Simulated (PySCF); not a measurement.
# BH3 (borane) at HF/3-21G

What is the energy change on altering one bond length of BH3 (borane) at HF/3-21G? The job is set up through a Python script.

Program for the calculation: PySCF 2.14.0.

4 further runs of the same task are left out: 4 set aside as unsound or not needed.

### 1 Starting point

The species is BH3 (4 atoms), meant as a singlet with charge 0. As SMILES, `B`. The coordinates come from a PBE0-D4/def2-TZVP relaxation.

Bond lengths: B1–H2 1.193 Å, B1–H3 1.193 Å, B1–H4 1.193 Å. Angles: H2–B1–H3 120.0°, H2–B1–H4 120.0°, H3–B1–H4 120.0°.

### 2 The energy at HF/3-21G

Input file job.py:

```python
from pyscf import gto, scf

molecule = gto.M(
    atom='''
B    0.013900  -0.015100  -0.005100
H    0.982200   0.381700   0.568800
H   -0.276200  -1.171800   0.043000
H   -0.664400   0.744900  -0.626900
''',
    verbose=3,
    basis='3-21g',
    max_memory=1860,
)

mf = scf.RHF(molecule)
mf.conv_tol = 1e-10
mf.kernel()
if not mf.converged:
    mf = mf.newton().run(mf.mo_coeff, mf.mo_occ)

etot = mf.e_tot
print('E = %.10f Eh' % etot)
```

Started as:

```bash
$ OMP_NUM_THREADS=1 python job.py
```

Log:

```text
converged SCF energy = -26.2372527403249
E = -26.2372527403 Eh
```

It took 0.62 s on 1 thread of Arm Neoverse V1, shared host; peak memory 0.098 GiB.

### 3 The distorted shape, same level

Input file input.py:

```python
from pyscf import gto, scf

mol = gto.M(
    atom='''
B      0.300353     1.064315    -0.055082
H      2.130175     1.814158     1.029432
H     -0.521942    -2.214381     0.081258
H     -0.981448     2.500506    -1.230113
''',
    max_memory=1860,
    spin=0,
    verbose=3,
    basis='3-21g',
    unit='bohr',
)

calc0 = scf.RHF(mol)
calc0.conv_tol = 1e-10
calc0.kernel()
if not calc0.converged:
    calc0 = calc0.newton().run(calc0.mo_coeff, calc0.mo_occ)

energy = calc0.e_tot
print('E = %.10f Eh' % energy)
```

Started as:

```bash
$ OMP_NUM_THREADS=1 python input.py
```

Log:

```text
converged SCF energy = -26.1635357825621
E = -26.1635357826 Eh
```

Wall time 0.62 s (1 thread of Arm Neoverse V1, shared host); peak memory 0.099 GiB.

### 4 Summary of results

At HF/3-21G:

| quantity | value |
| --- | --- |
| first shape: total energy | -26.23725 Eh |
| first shape: dipole moment | 0.00 D |
| first shape: HOMO energy | -13.57 eV |
| first shape: LUMO energy | 2.09 eV |
| first shape: HOMO–LUMO gap | 15.66 eV |
| distorted shape: total energy | -26.16354 Eh |
| distorted shape: dipole moment | 0.90 D |
| distorted shape: HOMO energy | -11.05 eV |
| distorted shape: LUMO energy | 1.77 eV |
| distorted shape: HOMO–LUMO gap | 12.81 eV |
| energy change with the B1–H3 bond stretched from 1.193 to 1.790 Å | 2.006 eV |

With the B1–H3 bond stretched from 1.193 to 1.790 Å the energy rises by 2.01 eV (194 kJ/mol). The first shape isn't relaxed at this level, so the change isn't measured from a minimum.
